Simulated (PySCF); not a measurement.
## Functional benchmark on one molecule

Molecule: `CC(C)[N+](=O)[O-]`, C₃H₇NO₂.

Geometry:
```tsv
atom	x (Å)	y (Å)	z (Å)
C1	-0.884	-0.696	-0.532
C2	-0.073	0.524	-0.915
C3	1.420	0.265	-0.989
N4	-0.304	1.609	0.113
O5	-0.673	2.686	-0.290
O6	-0.083	1.325	1.268
H7	-0.566	-1.072	0.450
H8	-1.959	-0.467	-0.491
H9	-0.731	-1.487	-1.281
H10	-0.440	0.972	-1.848
H11	1.624	-0.489	-1.764
H12	1.790	-0.113	-0.025
H13	1.971	1.181	-1.247
```

Geometry PBE0-D3(BJ)/def2-SVP throughout; GIAO in PySCF 2.14.0 with density-fitted response routines, gas phase, one conformer, non-relativistic; equivalent atoms averaged; basis pcSseg-1.

Reference values (measured; solution, not stated per compound (mostly CDCl3 or CCl4); Pretsch, Buehlmann, Badertscher, Structure Determination of Organic Compounds, 4th ed. (2009)): δ(C2) = 78.8 ppm, δ(C1/C3) = 20.8 ppm, δ(H10) = 4.44 ppm, δ(H7/H8/H9/H11/H12/H13) = 1.53 ppm. Computed shifts are taken against TMS, calculated as an isolated molecule at each level.

Q: How do the functionals KT2, KT3, B97-D, B3LYP, PBE0, mPW1PW91 perform against the reference? Times are CPU seconds on 1 thread of an Arm Neoverse V2, shared host; the GGAs took longer than the global hybrids here, which isn't the general rule, and the cause wasn't traced.

A: 
| functional | kind | C2 | C1/C3 | H10 | H7/H8/H9/H11/H12/H13 | mean abs. error C | mean abs. error H | core-s |
| --- | --- | --- | --- | --- | --- | --- | --- | --- |
| KT2 | GGA | 79.4 | 23.2 | 4.16 | 1.45 | 1.5 | 0.18 | 14 |
| KT3 | GGA | 78.3 | 23.0 | 4.13 | 1.44 | 1.3 | 0.20 | 14 |
| B97-D | GGA | 80.6 | 23.6 | 4.20 | 1.47 | 2.3 | 0.15 | 14 |
| B3LYP | global hybrid | 82.4 | 23.2 | 4.18 | 1.46 | 3.0 | 0.17 | 7.9 |
| PBE0 | global hybrid | 80.2 | 22.5 | 4.16 | 1.45 | 1.6 | 0.18 | 7.8 |
| mPW1PW91 | global hybrid | 80.4 | 22.6 | 4.16 | 1.46 | 1.7 | 0.18 | 8 |

For $^{13}$C the closest is KT3 (1.3 ppm, with KT2, PBE0 practically level) and the furthest B3LYP (3.0 ppm).

For $^{1}$H the closest is B97-D (0.15 ppm, with B3LYP, mPW1PW91 practically level) and the furthest KT3 (0.20 ppm). One molecule is a small sample, and vibrational and solvent effects are absent from the calculation.
